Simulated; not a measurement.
Input:
A basis named .json is the Basis Set Exchange file of that set.

Input:
```yaml
crystal:
  periodic: [false, false, false]
  atoms:
    - {symbol: C, position_ang: [-1.13583782, -0.06819410, 0.13933741]}
    - {symbol: C, position_ang: [0.18743589, 0.02668367, -0.49722896]}
    - {symbol: C, position_ang: [1.40526575, 0.07811656, 0.01980987]}
    - {symbol: H, position_ang: [-1.65962688, -0.97673083, -0.16819266]}
    - {symbol: H, position_ang: [-1.75888267, 0.79420336, -0.11057147]}
    - {symbol: H, position_ang: [-1.02518812, -0.09763495, 1.23477511]}
    - {symbol: H, position_ang: [1.70251468, 0.06052563, 1.07247911]}
basis:
  gaussian:
    orbitals: aug-cc-pVQZ
    fitting: {mean_field: def2-universal-jkfit, correlation: aug-cc-pVQZ-RIFIT.json}
magnetization: {spin_polarized: true, initial_magnetization: 2}
correlation: {method: mp2, electrons: outside_noble_gas}
```

### Question
Which total energy does the run end on?

### Answer
-116.27722 Eh (RI-MP2/aug-cc-pVQZ). The basis has 424 functions.
